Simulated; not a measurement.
Job for the program: R-wB97M-V/def2-TZVPPD on C2H6O (SMILES CCO) with ghost functions, monomers drawn apart or pushed together. Files ending in .json are basis or fitting sets from the Basis Set Exchange.

Input:
```yaml
crystal:
  periodic: [false, false, false]
  atoms:
    - {symbol: C, position_ang: [-1.28330144, 0.53416224, 3.49744024]}
    - {symbol: C, position_ang: [0.17161644, 0.17142066, 3.74611520]}
    - {symbol: O, position_ang: [0.52279904, -1.09975306, 3.21111214]}
    - {symbol: H, position_ang: [-1.52855690, 1.49147984, 3.96385838]}
    - {symbol: H, position_ang: [-1.94335821, -0.23147060, 3.90782133]}
    - {symbol: H, position_ang: [-1.48752190, 0.62204383, 2.42714408]}
    - {symbol: H, position_ang: [0.83090387, 0.95338717, 3.34738337]}
    - {symbol: H, position_ang: [0.36715223, 0.09979292, 4.81706363]}
    - {symbol: H, position_ang: [0.42194518, -1.06082548, 2.25393174]}
basis:
  gaussian:
    orbitals: def2-TZVPPD.json
    ghost_atoms:
      - {symbol: N, position_ang: [1.14415365, 0.98749963, -0.19306015]}
      - {symbol: N, position_ang: [0.77129285, 0.24647173, 0.51469045]}
hamiltonian:
  xc: {name: wB97M-V}
scf: {lower_state_search: off}
```

### Question
Give the final energy of this run.

### Answer
-155.0296 hartree.

### Question
How many basis functions does it have, and what does it roughly cost on one machine?

### Answer
290 functions; around 13 core-seconds (rough).
